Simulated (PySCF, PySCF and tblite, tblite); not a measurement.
# C₆H₁₀: conformers and averaged spectra, part 3 of 4

PySCF and tblite. Atoms count from 0.

## (17) Single-point energy, conformer 4: PBE0/def2-TZVP

What the job is given:

```
{"job": {"xc": "PBE0", "basis": "def2-TZVP", "kind": "sp"}, "charge": 0, "multiplicity": 1}
C      2.625605     1.185332     0.329434
C      1.858532     0.262337     0.494866
C      0.921591    -0.840352     0.672621
C     -0.026738    -1.043009    -0.516042
C     -0.871071     0.175445    -0.872907
C     -1.783599     0.656697     0.244945
H      3.310431     2.000720     0.189763
H      1.491830    -1.767967     0.848653
H      0.341817    -0.666155     1.595221
H      0.568135    -1.342159    -1.394381
H     -0.685418    -1.896531    -0.279302
H     -0.201311     0.996432    -1.181160
H     -1.476399    -0.072562    -1.760944
H     -2.449052    -0.148707     0.597783
H     -2.420770     1.488163    -0.092305
H     -1.211180     1.021261     1.112345
```

The log of the run:

```text
coarse grid: 12720 points
cycle   1  E = -234.3395872906  dE =  4.445e-01  |g| = 4.475e-01  |ddm| = 3.241e+00
cycle   2  E = -234.3364107349  dE =  3.177e-03  |g| = 4.622e-01  |ddm| = 9.059e-01
cycle   3  E = -234.3926037954  dE = -5.619e-02  |g| = 4.808e-02  |ddm| = 5.040e-01
cycle   4  E = -234.3929690760  dE = -3.653e-04  |g| = 2.800e-02  |ddm| = 6.738e-02
cycle   5  E = -234.3931138388  dE = -1.448e-04  |g| = 1.425e-02  |ddm| = 2.486e-02
cycle   6  E = -234.3931630821  dE = -4.924e-05  |g| = 2.865e-03  |ddm| = 9.588e-03
cycle   7  E = -234.3931650913  dE = -2.009e-06  |g| = 3.887e-04  |ddm| = 3.147e-03
final grid: 120968 points
cycle   8  E = -234.3795626214  dE = -7.200e-05  |g| = 7.613e-03  |ddm| = 1.567e-01
cycle   9  E = -234.3795576544  dE =  4.967e-06  |g| = 8.700e-03  |ddm| = 1.801e-02
cycle  10  E = -234.3795763575  dE = -1.870e-05  |g| = 1.756e-03  |ddm| = 7.627e-03
cycle  11  E = -234.3795770293  dE = -6.719e-07  |g| = 6.217e-04  |ddm| = 1.488e-03
cycle  12  E = -234.3795771209  dE = -9.161e-08  |g| = 1.303e-04  |ddm| = 5.874e-04
cycle  13  E = -234.3795771251  dE = -4.188e-09  |g| = 2.829e-05  |ddm| = 1.561e-04
cycle  14  E = -234.3795771253  dE = -1.976e-10  |g| = 5.331e-06  |ddm| = 3.356e-05
converged SCF energy = -234.3795771253
```

It took 14 s on 1 thread of Arm Neoverse V2, shared host; peak memory 0.94 GiB.

This run: HOMO -7.60 eV, LUMO 0.88 eV; dipole 0.77 D.

## (18) Shieldings, conformer 5: PBE0/pcSseg-1

What the job is given:

```
{"job": {"xc": "PBE0", "basis": "pcSseg-1", "kind": "nmr", "pop": false}, "charge": 0, "multiplicity": 1}
C      2.335765     0.877470    -1.114680
C      1.702794    -0.037414    -0.635327
C      0.965260    -1.144551    -0.037187
C     -0.041064    -0.755640     1.055723
C     -1.359237    -0.168269     0.559348
C     -1.259136     1.181367    -0.136487
H      2.894505     1.688881    -1.541247
H      0.446174    -1.705476    -0.834494
H      1.704874    -1.844672     0.387163
H     -0.263889    -1.666607     1.634663
H      0.444087    -0.056182     1.757079
H     -1.840487    -0.897348    -0.116877
H     -2.035921    -0.078497     1.425953
H     -2.258984     1.565882    -0.389989
H     -0.675844     1.123943    -1.066223
H     -0.766496     1.926054     0.508491
```

The log of the run:

```text
coarse grid: 12720 points
cycle   1  E = -234.1792956453  dE =  4.523e-01  |g| = 4.182e-01  |ddm| = 3.509e+00
cycle   2  E = -234.1803084869  dE = -1.013e-03  |g| = 4.219e-01  |ddm| = 8.986e-01
cycle   3  E = -234.2272979720  dE = -4.699e-02  |g| = 4.288e-02  |ddm| = 4.134e-01
cycle   4  E = -234.2276753475  dE = -3.774e-04  |g| = 1.545e-02  |ddm| = 5.179e-02
cycle   5  E = -234.2277323003  dE = -5.695e-05  |g| = 4.512e-03  |ddm| = 1.836e-02
cycle   6  E = -234.2277355729  dE = -3.273e-06  |g| = 2.918e-03  |ddm| = 5.181e-03
final grid: 120968 points
cycle   7  E = -234.2658414889  dE = -2.667e-05  |g| = 9.130e-03  |ddm| = 3.748e-02
cycle   8  E = -234.2658110095  dE =  3.048e-05  |g| = 1.443e-02  |ddm| = 1.679e-02
cycle   9  E = -234.2658600460  dE = -4.904e-05  |g| = 3.257e-03  |ddm| = 1.066e-02
cycle  10  E = -234.2658627572  dE = -2.711e-06  |g| = 2.354e-04  |ddm| = 2.451e-03
cycle  11  E = -234.2658627696  dE = -1.236e-08  |g| = 7.646e-05  |ddm| = 3.093e-04
cycle  12  E = -234.2658627710  dE = -1.452e-09  |g| = 1.886e-05  |ddm| = 8.725e-05
cycle  13  E = -234.2658627711  dE = -8.521e-11  |g| = 3.909e-06  |ddm| = 2.185e-05
converged SCF energy = -234.2658627711

GIAO shielding tensors (ppm)
atom      isotropic    diamagn.    paramagn.     s11        s22        s33       span
  0 C      108.994     258.572    -149.578     39.034     40.315    247.634    208.600
  1 C       94.635     263.466    -168.831     -8.914     -1.259    294.076    302.990
  2 C      163.599     246.484     -82.885    153.119    162.403    175.276     22.157
  3 C      152.991     247.136     -94.145    149.154    150.708    159.113      9.959
  4 C      156.184     245.917     -89.733    148.814    151.574    168.163     19.349
  5 C      168.383     247.569     -79.186    157.760    167.896    179.492     21.732
  6 H       29.433      33.110      -3.677     24.377     24.623     39.299     14.922
  7 H       29.345      28.705       0.640     25.289     28.218     34.529      9.240
  8 H       28.831      26.702       2.129     23.089     28.119     35.286     12.197
  9 H       29.786      30.122      -0.336     24.294     28.841     36.224     11.930
 10 H       29.895      30.612      -0.717     26.288     28.932     34.465      8.177
 11 H       30.031      30.388      -0.356     25.953     28.697     35.445      9.492
 12 H       29.683      29.459       0.224     24.348     28.397     36.305     11.958
 13 H       30.207      28.684       1.523     25.734     27.496     37.391     11.656
 14 H       29.447      31.118      -1.671     24.369     29.621     34.352      9.983
 15 H       30.396      30.452      -0.056     27.028     28.480     35.682      8.654
```

Run time: 12 s. Hardware: 1 thread of Arm Neoverse V2, shared host; peak memory 0.86 GiB.

Key values: HOMO -7.52 eV, LUMO 1.00 eV; dipole 0.78 D.

## (19) Single-point energy, conformer 5: PBE0/def2-TZVP

Changed since step 18:

```diff
@@ -1,2 +1,2 @@
-{"job": {"xc": "PBE0", "basis": "pcSseg-1", "kind": "nmr", "pop": false}, "charge": 0, "multiplicity": 1}
+{"job": {"xc": "PBE0", "basis": "def2-TZVP", "kind": "sp"}, "charge": 0, "multiplicity": 1}
 C      2.335765     0.877470    -1.114680
```

The log of the run:

```text
coarse grid: 12720 points
cycle   1  E = -234.3375036185  dE =  4.416e-01  |g| = 4.488e-01  |ddm| = 3.276e+00
cycle   2  E = -234.3340998247  dE =  3.404e-03  |g| = 4.647e-01  |ddm| = 8.989e-01
cycle   3  E = -234.3907490318  dE = -5.665e-02  |g| = 4.838e-02  |ddm| = 4.921e-01
cycle   4  E = -234.3911748455  dE = -4.258e-04  |g| = 2.414e-02  |ddm| = 6.004e-02
cycle   5  E = -234.3912760345  dE = -1.012e-04  |g| = 1.314e-02  |ddm| = 2.192e-02
cycle   6  E = -234.3913175714  dE = -4.154e-05  |g| = 2.979e-03  |ddm| = 8.880e-03
cycle   7  E = -234.3913197269  dE = -2.155e-06  |g| = 4.568e-04  |ddm| = 2.902e-03
final grid: 120968 points
cycle   8  E = -234.3772034755  dE = -6.712e-05  |g| = 7.501e-03  |ddm| = 1.365e-01
cycle   9  E = -234.3771979515  dE =  5.524e-06  |g| = 8.737e-03  |ddm| = 1.436e-02
cycle  10  E = -234.3772168065  dE = -1.886e-05  |g| = 1.779e-03  |ddm| = 7.347e-03
cycle  11  E = -234.3772175089  dE = -7.024e-07  |g| = 5.773e-04  |ddm| = 1.295e-03
cycle  12  E = -234.3772175880  dE = -7.907e-08  |g| = 1.205e-04  |ddm| = 4.825e-04
cycle  13  E = -234.3772175916  dE = -3.608e-09  |g| = 2.634e-05  |ddm| = 1.374e-04
cycle  14  E = -234.3772175918  dE = -1.659e-10  |g| = 5.404e-06  |ddm| = 3.240e-05
converged SCF energy = -234.3772175918
```

It took 14 s on 1 thread of Arm Neoverse V2, shared host; peak memory 0.95 GiB.

Key values: HOMO -7.49 eV, LUMO 0.84 eV; dipole 0.85 D.

## (20) Couplings, conformer 1: B3LYP/pcSseg-1+pcJ-1

What the job is given:

```
{"job": {"xc": "B3LYP", "basis": {"default": "pcSseg-1", "H": "pcJ-1"}, "nuclei": ["H", "F", "P", "Si", "B"], "kind": "j"}, "charge": 0, "multiplicity": 1}
C     -3.088685     0.373512     0.395364
C     -2.171646     0.172262    -0.370370
C     -1.056086    -0.080402    -1.275069
C      0.244955    -0.460261    -0.561262
C      0.798978     0.638301     0.334219
C      2.079440     0.237124     1.048318
H     -3.905979     0.552829     1.068680
H     -1.344958    -0.882771    -1.974794
H     -0.890224     0.818687    -1.894795
H      0.073324    -1.372812     0.035153
H      0.992993    -0.727421    -1.327407
H      0.978046     1.543181    -0.273806
H      0.029758     0.920119     1.073275
H      1.917773    -0.642325     1.692431
H      2.458454     1.049777     1.686281
H      2.876257    -0.022366     0.332369
```

The log of the run:

```text
coarse grid: 12720 points
cycle   1  E = -234.4752281226  dE =  3.986e-01  |g| = 4.794e-01  |ddm| = 3.324e+00
cycle   2  E = -234.4626527178  dE =  1.258e-02  |g| = 5.291e-01  |ddm| = 9.412e-01
cycle   3  E = -234.5380697603  dE = -7.542e-02  |g| = 4.910e-02  |ddm| = 4.989e-01
cycle   4  E = -234.5385525391  dE = -4.828e-04  |g| = 2.048e-02  |ddm| = 6.014e-02
cycle   5  E = -234.5386572295  dE = -1.047e-04  |g| = 4.504e-03  |ddm| = 2.050e-02
cycle   6  E = -234.5386593295  dE = -2.100e-06  |g| = 3.561e-03  |ddm| = 5.379e-03
cycle   7  E = -234.5386624967  dE = -3.167e-06  |g| = 3.932e-04  |ddm| = 2.492e-03
final grid: 120968 points
cycle   8  E = -234.5899755913  dE = -3.597e-05  |g| = 5.860e-03  |ddm| = 2.758e-02
cycle   9  E = -234.5899686274  dE =  6.964e-06  |g| = 7.781e-03  |ddm| = 1.075e-02
cycle  10  E = -234.5899835503  dE = -1.492e-05  |g| = 2.038e-03  |ddm| = 6.682e-03
cycle  11  E = -234.5899845666  dE = -1.016e-06  |g| = 2.735e-04  |ddm| = 1.415e-03
cycle  12  E = -234.5899845824  dE = -1.587e-08  |g| = 1.085e-04  |ddm| = 2.981e-04
cycle  13  E = -234.5899845855  dE = -3.042e-09  |g| = 1.385e-05  |ddm| = 1.013e-04
cycle  14  E = -234.5899845855  dE = -3.973e-11  |g| = 3.920e-06  |ddm| = 1.267e-05
converged SCF energy = -234.5899845855

Indirect spin-spin couplings (Hz)
  i      j    bonds     total        FC       PSO       DSO        SD
  6 H    7 H    4     -4.384    -4.137     1.278    -1.525         -
  6 H    8 H    4     -4.236    -3.993     1.270    -1.513         -
  6 H   10 H    5     -0.202     0.014     1.064    -1.281         -
  6 H   11 H    6     -0.183    -0.016     0.580    -0.746         -
  6 H   15 H    7     -0.192    -0.056     0.616    -0.752         -
  7 H    8 H    2    -19.440   -19.410     2.009    -2.040         -
  7 H    9 H    3      3.339     3.407     0.300    -0.367         -
  7 H   10 H    3      4.885     4.910     0.064    -0.089         -
  7 H   11 H    4     -0.521    -0.327     1.204    -1.397         -
  7 H   12 H    4     -0.777    -0.542     1.361    -1.596         -
  7 H   13 H    5     -0.192    -0.081     0.734    -0.845         -
  7 H   15 H    5     -0.208    -0.108     0.681    -0.781         -
  8 H    9 H    3     14.968    15.331     2.358    -2.721         -
  8 H   10 H    3      3.699     3.755     0.302    -0.357         -
  8 H   12 H    4     -0.386    -0.295     0.282    -0.373         -
  8 H   14 H    5     -0.230    -0.118     0.706    -0.817         -
  9 H   10 H    2    -14.541   -14.538     1.878    -1.880         -
  9 H   11 H    3     14.349    14.747     2.339    -2.737         -
  9 H   12 H    3      4.128     4.195     0.277    -0.344         -
  9 H   14 H    4     -0.496    -0.269     1.247    -1.474         -
  9 H   15 H    4     -0.358    -0.243     0.348    -0.462         -
 10 H   11 H    3      4.562     4.643     0.292    -0.372         -
 10 H   12 H    3     14.784    15.184     2.332    -2.731         -
 10 H   13 H    4     -0.380    -0.249     0.426    -0.557         -
 10 H   14 H    4     -0.565    -0.332     1.258    -1.491         -
 11 H   12 H    2    -14.942   -14.952     1.816    -1.806         -
 11 H   13 H    3     16.198    16.616     2.393    -2.812         -
 11 H   14 H    3      3.738     3.869     0.365    -0.495         -
 11 H   15 H    3      4.234     4.370     0.447    -0.583         -
 12 H   13 H    3      4.317     4.432     0.392    -0.507         -
 12 H   14 H    3      3.860     3.977     0.347    -0.464         -
 12 H   15 H    3     16.577    16.985     2.377    -2.784         -
 13 H   14 H    2    -14.459   -14.306     2.437    -2.590         -
 13 H   15 H    2    -13.762   -13.629     2.360    -2.494         -
 14 H   15 H    2    -14.277   -14.123     2.444    -2.598         -
```

It took 22 s on 1 thread of Arm Neoverse V2, shared host; peak memory 0.88 GiB.

In short: HOMO -7.36 eV, LUMO 0.76 eV; dipole 0.69 D.

## (21) Couplings, conformer 2: B3LYP/pcSseg-1+pcJ-1

What the job is given:

```
{"job": {"xc": "B3LYP", "basis": {"default": "pcSseg-1", "H": "pcJ-1"}, "nuclei": ["H", "F", "P", "Si", "B"], "kind": "j"}, "charge": 0, "multiplicity": 1}
C     -3.512686     0.693094     0.945300
C     -2.505285     0.072551     0.686413
C     -1.281255    -0.653219     0.374749
C     -0.049265     0.246818     0.258958
C      1.217714    -0.528564    -0.070829
C      2.448117     0.356561    -0.186045
H     -4.407090     1.241856     1.174737
H     -1.109835    -1.419381     1.151457
H     -1.424628    -1.208882    -0.568858
H     -0.233750     1.011720    -0.514383
H      0.083477     0.798305     1.205279
H      1.384700    -1.298223     0.703681
H      1.068809    -1.082532    -1.014853
H      2.641916     0.895014     0.755590
H      2.323220     1.113470    -0.977066
H      3.348245    -0.229642    -0.425524
```

The log of the run:

```text
coarse grid: 12720 points
cycle   1  E = -234.4753692392  dE =  3.995e-01  |g| = 4.762e-01  |ddm| = 3.394e+00
cycle   2  E = -234.4657523198  dE =  9.617e-03  |g| = 5.161e-01  |ddm| = 9.351e-01
cycle   3  E = -234.5373073136  dE = -7.155e-02  |g| = 4.937e-02  |ddm| = 4.748e-01
cycle   4  E = -234.5377616777  dE = -4.544e-04  |g| = 2.457e-02  |ddm| = 6.270e-02
cycle   5  E = -234.5378813982  dE = -1.197e-04  |g| = 1.221e-02  |ddm| = 2.442e-02
cycle   6  E = -234.5379145049  dE = -3.311e-05  |g| = 3.752e-03  |ddm| = 1.014e-02
cycle   7  E = -234.5379181187  dE = -3.614e-06  |g| = 4.062e-04  |ddm| = 2.841e-03
final grid: 120968 points
cycle   8  E = -234.5901872512  dE = -3.750e-05  |g| = 5.609e-03  |ddm| = 2.750e-02
cycle   9  E = -234.5901840360  dE =  3.215e-06  |g| = 6.610e-03  |ddm| = 9.865e-03
cycle  10  E = -234.5901954072  dE = -1.137e-05  |g| = 6.094e-04  |ddm| = 5.458e-03
cycle  11  E = -234.5901954688  dE = -6.159e-08  |g| = 3.819e-04  |ddm| = 7.185e-04
cycle  12  E = -234.5901954998  dE = -3.096e-08  |g| = 1.499e-04  |ddm| = 3.182e-04
cycle  13  E = -234.5901955054  dE = -5.664e-09  |g| = 1.401e-05  |ddm| = 1.178e-04
cycle  14  E = -234.5901955055  dE = -3.956e-11  |g| = 4.640e-06  |ddm| = 1.200e-05
converged SCF energy = -234.5901955055

Indirect spin-spin couplings (Hz)
  i      j    bonds     total        FC       PSO       DSO        SD
  6 H    7 H    4     -4.270    -4.026     1.269    -1.513         -
  6 H    8 H    4     -4.276    -4.033     1.268    -1.512         -
  6 H   11 H    6     -0.155    -0.018     0.636    -0.773         -
  6 H   12 H    6     -0.156    -0.018     0.635    -0.772         -
  6 H   15 H    7     -0.188    -0.077     0.530    -0.641         -
  7 H    8 H    2    -19.089   -19.085     1.927    -1.932         -
  7 H    9 H    3     14.929    15.297     2.363    -2.730         -
  7 H   10 H    3      4.566     4.629     0.320    -0.382         -
  7 H   12 H    4     -0.363    -0.289     0.285    -0.359         -
  7 H   15 H    5     -0.238    -0.135     0.691    -0.794         -
  8 H    9 H    3      4.511     4.575     0.325    -0.389         -
  8 H   10 H    3     14.944    15.312     2.362    -2.730         -
  8 H   11 H    4     -0.361    -0.289     0.275    -0.347         -
  8 H   15 H    5     -0.238    -0.135     0.691    -0.793         -
  9 H   10 H    2    -14.824   -14.849     1.808    -1.783         -
  9 H   11 H    3     14.632    15.037     2.350    -2.755         -
  9 H   12 H    3      4.307     4.392     0.323    -0.408         -
  9 H   13 H    4     -0.377    -0.257     0.384    -0.503         -
  9 H   15 H    4     -0.531    -0.303     1.251    -1.478         -
 10 H   11 H    3      4.271     4.356     0.328    -0.414         -
 10 H   12 H    3     14.625    15.030     2.350    -2.755         -
 10 H   14 H    4     -0.375    -0.257     0.379    -0.497         -
 10 H   15 H    4     -0.527    -0.300     1.252    -1.479         -
 11 H   12 H    2    -14.647   -14.641     1.907    -1.912         -
 11 H   13 H    3      4.264     4.400     0.452    -0.588         -
 11 H   14 H    3     16.273    16.696     2.414    -2.837         -
 11 H   15 H    3      3.777     3.909     0.389    -0.520         -
 12 H   13 H    3     16.269    16.691     2.414    -2.837         -
 12 H   14 H    3      4.248     4.385     0.454    -0.591         -
 12 H   15 H    3      3.790     3.922     0.387    -0.519         -
 13 H   14 H    2    -13.925   -13.789     2.369    -2.505         -
 13 H   15 H    2    -14.343   -14.185     2.456    -2.614         -
 14 H   15 H    2    -14.344   -14.185     2.456    -2.614         -
```

Wall time 22 s (1 thread of Arm Neoverse V2, shared host); peak memory 0.88 GiB.

Key values: HOMO -7.36 eV, LUMO 0.85 eV; dipole 0.88 D.

## (22) Couplings, conformer 3: B3LYP/pcSseg-1+pcJ-1

What the job is given:

```
{"job": {"xc": "B3LYP", "basis": {"default": "pcSseg-1", "H": "pcJ-1"}, "nuclei": ["H", "F", "P", "Si", "B"], "kind": "j"}, "charge": 0, "multiplicity": 1}
C      3.470187    -0.332053    -0.488733
C      2.360420    -0.313714    -0.003651
C      1.018495    -0.273738     0.561896
C      0.059099     0.632387    -0.216235
C     -1.331597     0.727306     0.402194
C     -2.112991    -0.578618     0.410880
H      4.455555    -0.352185    -0.915390
H      0.623260    -1.302973     0.603667
H      1.080792     0.069001     1.610225
H      0.504148     1.638379    -0.280327
H     -0.015718     0.264920    -1.254179
H     -1.244190     1.113969     1.433419
H     -1.905397     1.487958    -0.152976
H     -1.627790    -1.349830     1.029564
H     -2.214710    -0.988215    -0.607332
H     -3.127161    -0.433648     0.812980
```

The log of the run:

```text
coarse grid: 12720 points
cycle   1  E = -234.4749097963  dE =  3.972e-01  |g| = 4.765e-01  |ddm| = 3.384e+00
cycle   2  E = -234.4649495071  dE =  9.960e-03  |g| = 5.176e-01  |ddm| = 9.346e-01
cycle   3  E = -234.5368419279  dE = -7.189e-02  |g| = 5.028e-02  |ddm| = 4.759e-01
cycle   4  E = -234.5373521851  dE = -5.103e-04  |g| = 2.097e-02  |ddm| = 6.404e-02
cycle   5  E = -234.5374652036  dE = -1.130e-04  |g| = 3.863e-03  |ddm| = 2.155e-02
cycle   6  E = -234.5374674482  dE = -2.245e-06  |g| = 2.428e-03  |ddm| = 4.496e-03
final grid: 120968 points
cycle   7  E = -234.5889666671  dE = -3.135e-05  |g| = 8.678e-03  |ddm| = 3.052e-02
cycle   8  E = -234.5889064304  dE =  6.024e-05  |g| = 1.764e-02  |ddm| = 1.799e-02
cycle   9  E = -234.5889842755  dE = -7.785e-05  |g| = 2.827e-03  |ddm| = 1.261e-02
cycle  10  E = -234.5889862580  dE = -1.983e-06  |g| = 2.235e-04  |ddm| = 2.020e-03
cycle  11  E = -234.5889862677  dE = -9.733e-09  |g| = 1.068e-04  |ddm| = 3.289e-04
cycle  12  E = -234.5889862707  dE = -2.984e-09  |g| = 1.728e-05  |ddm| = 1.109e-04
cycle  13  E = -234.5889862708  dE = -6.776e-11  |g| = 4.456e-06  |ddm| = 1.789e-05
converged SCF energy = -234.5889862708

Indirect spin-spin couplings (Hz)
  i      j    bonds     total        FC       PSO       DSO        SD
  6 H    7 H    4     -4.249    -4.011     1.247    -1.485         -
  6 H    8 H    4     -4.278    -4.034     1.257    -1.501         -
  6 H   11 H    6     -0.152    -0.016     0.631    -0.767         -
  6 H   12 H    6     -0.210    -0.078     0.619    -0.751         -
  6 H   15 H    7     -0.189    -0.064     0.595    -0.719         -
  7 H    8 H    2    -18.947   -18.960     1.854    -1.841         -
  7 H    9 H    3     15.591    15.957     2.350    -2.717         -
  7 H   10 H    3      4.958     5.007     0.233    -0.282         -
  7 H   11 H    4     -0.430    -0.314     0.381    -0.497         -
  7 H   12 H    4     -1.022    -0.780     1.367    -1.609         -
  7 H   15 H    5     -0.277    -0.169     0.741    -0.848         -
  8 H    9 H    3      4.135     4.209     0.363    -0.437         -
  8 H   10 H    3     14.796    15.159     2.349    -2.712         -
  8 H   12 H    4     -0.472    -0.272     1.189    -1.389         -
  9 H   10 H    2    -15.343   -15.344     1.868    -1.867         -
  9 H   11 H    3      2.978     3.059     0.297    -0.378         -
  9 H   12 H    3      5.055     5.098     0.027    -0.070         -
  9 H   13 H    4     -0.883    -0.623     1.383    -1.643         -
  9 H   14 H    4     -0.519    -0.299     1.219    -1.438         -
  9 H   15 H    4      1.118     1.325     1.428    -1.635         -
 10 H   11 H    3     14.434    14.831     2.344    -2.742         -
 10 H   12 H    3      3.022     3.112     0.326    -0.416         -
 10 H   13 H    4     -0.418    -0.268     0.479    -0.630         -
 10 H   15 H    4     -0.565    -0.344     1.222    -1.443         -
 11 H   12 H    2    -15.722   -15.687     1.964    -1.999         -
 11 H   13 H    3      4.778     4.896     0.365    -0.483         -
 11 H   14 H    3     16.216    16.633     2.401    -2.817         -
 11 H   15 H    3      3.097     3.232     0.422    -0.557         -
 12 H   13 H    3     17.053    17.472     2.398    -2.818         -
 12 H   14 H    3      3.731     3.879     0.509    -0.657         -
 12 H   15 H    3      4.745     4.867     0.326    -0.447         -
 13 H   14 H    2    -13.632   -13.516     2.287    -2.403         -
 13 H   15 H    2    -14.888   -14.762     2.356    -2.483         -
 14 H   15 H    2    -14.598   -14.442     2.410    -2.565         -
```

Run time: 21 s. Hardware: 1 thread of Arm Neoverse V2, shared host; peak memory 0.89 GiB.

In short: HOMO -7.34 eV, LUMO 0.87 eV; dipole 0.92 D.

(Part 3 of 4 ends here.)
